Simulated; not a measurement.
Molecule: C5H4N (charge -1, singlet). 
Structure (B3LYP-D3(BJ)/def2-TZVP minimum search):
```xyz
10

N     -0.0115    -0.0090     1.3922
C      0.0126     0.0100    -1.5356
C     -0.0047     1.1227     0.6757
C     -0.0063    -1.1313     0.6611
C      0.0052    -1.1539    -0.7307
C      0.0067     1.1633    -0.7156
H     -0.0089     2.0484     1.2581
H     -0.0116    -2.0646     1.2314
H      0.0083    -2.1446    -1.1961
H      0.0112     2.1599    -1.1682
```
Charge -1, spin multiplicity 1.

Parts of the frozen-core correlation energy in STO-3G (hartree). Frozen orbitals: 6; correlated occupied orbitals by spin: 15 and 15; virtual: 13 and 13.

```tsv
term	value
reference (HF)	-242.84653
MP2 opposite-spin	-0.25967
MP2 same-spin	-0.07234
CCSD correlation	-0.39136
(T)	-0.01083
T1 diagnostic	0.011
largest doubles amplitude	0.133
```
